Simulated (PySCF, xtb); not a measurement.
Acid–base and redox partners of OC=O. Isolated molecules, 0 K electronic values unless said otherwise. One relaxed conformer stands for each flexible species; it need not be the lowest. Strings in code marks are SMILES.

Quantity: bond dissociation enthalpy (X–H) at 298 K, in kcal/mol. HF references are unrestricted for open shells and restricted for singlets. Thermal and zero-point terms are GFN2-xTB rigid-rotor harmonic values (xtb).

Level 1: B3LYP/3-21G // PBE0-D4/def2-TZVP (PySCF)
Level 2: PBE/6-31G* // PBE0-D4/def2-TZVP (PySCF)
Level 3: HF/3-21G // PBE0-D4/def2-TZVP (PySCF)
Level 4: HF/STO-3G // PBE0-D4/def2-TZVP (PySCF)

```json
[
 {"species": "H atom removed from C2: `[C](O)=O` (O–C–O–H torsion 0°)", "level 2": "96.4", "level 3": "79.5", "level 4": "94.3"},
 {"species": "H atom removed from O3: `C([O])=O`", "level 2": "95.9"}
]
```

What does level 1 give for each?


- H atom removed from C2: `[C](O)=O` (O–C–O–H torsion 0°): 99.6
- H atom removed from O3: `C([O])=O`: 103.9
